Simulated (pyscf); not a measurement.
# Routes from H₃Si–Br (SMILES [SiH3]Br) + H• (SMILES [H])

Candidate steps break at most two bonds and form at most two. Each was searched with GFN2-xTB (tblite) first. Structures and frequencies: ωB97X-D3(BJ)/def2-SVP in PySCF. Energies: ωB97M-D3(BJ)/def2-TZVP, kcal/mol, from the separated reactants, doublet surface; ΔG‡ with ideal gas, 1 atm, RRHO with modes under 100 cm⁻¹ raised to 100, one conformer, R ln 2 for chiral ones without a mode under 150 cm⁻¹.

```
products                       type   ΔE‡     ΔE  ΔG‡ 298 K  ΔG‡ 900 K  ν‡ (cm⁻¹)
-------------  --------------------  ----  -----  ---------  ---------  ---------
•H₂Si–Br + H₂  hydrogen abstraction   4.7  -12.3        8.8       20.4       995i
SiH₄ + Br•       substitution at Si  10.0   -1.0       16.9       30.4       607i
```

Plain bond fissions and candidates not yet searched are not listed, and one of them may be faster. Each barrier is that of the saddle found; lower ones may exist. Left out: orbital degeneracy and the spin-orbit lowering of Br, which is large for Br, Se, Te and I. Elements up to Kr have no core potential and no relativistic terms here.
